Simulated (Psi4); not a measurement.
**PH (SMILES [PH]) at UMP3/cc-pVTZ**

What is the energy change on altering one bond length of PH at UMP3/cc-pVTZ? 

The calculation is run with Psi4 1.11.

2 further runs of the same task are left out: 1 that didn't finish, 1 set aside as unsound or not needed.

## 1. The structure to begin with

The species is PH (2 atoms), meant as a triplet with charge 0. As SMILES, `[PH]`. Geometry: relaxed at PBE0-D4/def2-TZVP.

Bond lengths: P1–H2 1.428 Å.

## 2. A single-point energy at UMP3/cc-pVTZ

Contents of calc.inp:

```
memory 1600 MB

molecule {
  0 3
  P      0.000000     0.000000    -0.014610
  H      0.000000     0.000000     1.413680
  symmetry c1
}

set globals {
  reference uhf
  puream true
  e_convergence 1e-09
  d_convergence 1e-08
  scf_type pk
  num_frozen_docc 5
  maxiter 100
  mp_type conv
}

result, w = energy("mp3/cc-pVTZ", return_wfn=True)
```

The run is started by

```console
$ psi4 -n 1 calc.inp calc.out
```

calc.out:

```text
[...]
  Running in c1 symmetry.
[...]
  Nuclear repulsion =    5.557455530774563
[...]
  Multiplicity = 3
[...]
  Nalpha       = 9
  Nbeta        = 7
[...]
    Number of basis functions: 48
[...]
   @UHF iter   1:  -341.28150241548508   -6.04467e-01   2.79802e-03 DIIS/ADIIS
[...]
   @UHF iter  12:  -341.29769969668575   -6.25278e-13   2.74177e-09 DIIS
[...]
   @S^2 Observed:                2.027044270E+00
[...]
    Orbital Energies [Eh]
    ---------------------
    Alpha Occupied:
       1A    -79.968888     2A     -7.511689     3A     -5.413249
       4A     -5.413249     5A     -5.397732     6A     -0.849433
       7A     -0.473900     8A     -0.385622     9A     -0.385622
    Alpha Virtual:
      10A      0.146420    11A      0.284453    12A      0.388140
      13A      0.388140    14A      0.398777    15A      0.398777
      16A      0.407175    17A      0.407175    18A      0.408042
      19A      0.527024    20A      0.742590    21A      0.997716
      22A      0.997716    23A      1.273911    24A      1.489400
      25A      1.489400    26A      1.493866    27A      1.493866
[...]
  @UHF Final Energy:  -341.29769969668575
   => Energetics <=
    Nuclear Repulsion Energy =              5.5574555307745630
    One-Electron Energy =                -483.1806016142028284
    Two-Electron Energy =                 136.3254463867424988
    Total Energy =                       -341.2976996966857541
  UHF NO Occupations:
  HONO-2 :    7  A 1.9871349
  HONO-1 :    8  A 1.0000000
[...]
 Multipole Moments:
 ------------------------------------------------------------------------------------
     Multipole            Electronic (a.u.)      Nuclear  (a.u.)        Total (a.u.)
 ------------------------------------------------------------------------------------
 L = 1.  Multiply by 2.5417464519 to convert [e a0] to [Debye]
 Dipole X            :          0.0000000            0.0000000            0.0000000
 Dipole Y            :          0.0000000            0.0000000            0.0000000
 Dipole Z            :         -1.1270860            1.3381952            0.2111092
 Magnitude           :                                                    0.2111092
[...]
	SCS-MP2 Total Energy (a.u.)        :  -341.40605316490002
	SOS-MP2 Total Energy (a.u.)        :  -341.40708868426464
[...]
	SOS-PI-MP2 Total Energy (a.u.)     :  -341.41550322177073
[...]
	MP2 Total Energy (a.u.)            :  -341.40398212617072
[...]
	SCS-MP3 Total Energy (a.u.)        :  -341.41101787056584
[...]
	MP3 Total Energy (a.u.)            :  -341.42384094883408
[...]
```

It took 2.7 s on 1 thread of Intel Xeon Platinum 8488C (Sapphire Rapids), shared host; peak memory 0.39 GiB.

## 3. The distorted shape, same level

Contents of calc.py:

```python
import psi4

psi4.set_memory('1600 MB')
psi4.set_num_threads(1)
psi4.core.set_output_file('psi4.out', False)

mol = psi4.geometry("""
0 3
P      0.000000     0.000000    -0.228820
H      0.000000     0.000000     1.413680
symmetry c1
""")

options = {'basis': 'cc-pVTZ', 'reference': 'uhf', 'puream': True, 'e_convergence': 1e-09, 'd_convergence': 1e-08, 'scf_type': 'pk', 'num_frozen_docc': 5, 'maxiter': 100, 'mp_type': 'conv'}
psi4.set_options(options)

E = psi4.energy("mp3", molecule=mol)
print(f'mp3 energy: {E:.10f} Eh')
```

The run is started by

```console
$ python calc.py
```

psi4.out:

```text
[...]
  Running in c1 symmetry.
[...]
  Nuclear repulsion =    4.832668590593607
[...]
  Multiplicity = 3
[...]
  Nalpha       = 9
  Nbeta        = 7
[...]
    Number of basis functions: 48
[...]
   @UHF iter   1:  -341.26589903515458   -6.75603e-01   2.73233e-03 DIIS/ADIIS
[...]
   @UHF iter  13:  -341.28266215858361   -1.02318e-12   2.78869e-09 DIIS
[...]
   @S^2 Observed:                2.026556671E+00
[...]
    Orbital Energies [Eh]
    ---------------------
    Alpha Occupied:
       1A    -79.986348     2A     -7.525605     3A     -5.427040
       4A     -5.427040     5A     -5.411617     6A     -0.829773
       7A     -0.447461     8A     -0.389310     9A     -0.389310
    Alpha Virtual:
      10A      0.111729    11A      0.305429    12A      0.386104
      13A      0.386104    14A      0.396364    15A      0.396364
      16A      0.400197    17A      0.404917    18A      0.404917
      19A      0.506210    20A      0.685466    21A      0.945564
      22A      0.945564    23A      1.256169    24A      1.484172
      25A      1.484172    26A      1.493883    27A      1.493883
[...]
  @UHF Final Energy:  -341.28266215858361
   => Energetics <=
    Nuclear Repulsion Energy =              4.8326685905936069
    One-Electron Energy =                -481.6455087037343787
    Two-Electron Energy =                 135.5301779545571321
    Total Energy =                       -341.2826621585836619
  UHF NO Occupations:
  HONO-2 :    7  A 1.9886154
  HONO-1 :    8  A 1.0000000
[...]
 Multipole Moments:
 ------------------------------------------------------------------------------------
     Multipole            Electronic (a.u.)      Nuclear  (a.u.)        Total (a.u.)
 ------------------------------------------------------------------------------------
 L = 1.  Multiply by 2.5417464519 to convert [e a0] to [Debye]
 Dipole X            :         -0.0000000            0.0000000           -0.0000000
 Dipole Y            :          0.0000000            0.0000000            0.0000000
 Dipole Z            :         -1.4674445            1.5388931            0.0714486
 Magnitude           :                                                    0.0714486
[...]
	SCS-MP2 Total Energy (a.u.)        :  -341.39274358510477
	SOS-MP2 Total Energy (a.u.)        :  -341.39393711075763
[...]
	SOS-PI-MP2 Total Energy (a.u.)     :  -341.40249672246330
[...]
	MP2 Total Energy (a.u.)            :  -341.39035653379898
[...]
	SCS-MP3 Total Energy (a.u.)        :  -341.39790092913171
[...]
	MP3 Total Energy (a.u.)            :  -341.41098590990669
[...]
```

The script printed:

```text
mp3 energy: -341.4109859099 Eh
```

It took 2.7 s on 1 thread of Intel Xeon Platinum 8488C (Sapphire Rapids), shared host; peak memory 0.39 GiB.

## 4. Outcome

Level: UMP3/cc-pVTZ, 5 core orbitals frozen.

```
                                                                   quantity          value
                                                  first shape: total energy  -341.42384 Eh
    first shape: HOMO energy (Hartree–Fock orbitals) (highest over α and β)      -10.49 eV
     first shape: LUMO energy (Hartree–Fock orbitals) (lowest over α and β)        1.33 eV
                   first shape: correlation energy (5 core orbitals frozen)     -126.1 mEh
                             first shape: ⟨S²⟩ of the reference determinant          2.027
                                              distorted shape: total energy  -341.41099 Eh
distorted shape: HOMO energy (Hartree–Fock orbitals) (highest over α and β)      -10.59 eV
 distorted shape: LUMO energy (Hartree–Fock orbitals) (lowest over α and β)        1.27 eV
               distorted shape: correlation energy (5 core orbitals frozen)     -128.3 mEh
                         distorted shape: ⟨S²⟩ of the reference determinant          2.027
          energy change with the P1–H2 bond stretched from 1.428 to 1.643 Å       0.350 eV
```

What this shows: With the P1–H2 bond stretched from 1.428 to 1.643 Å the energy rises by 0.35 eV (33.8 kJ/mol). The first shape isn't relaxed at this level, so the change isn't measured from a minimum.
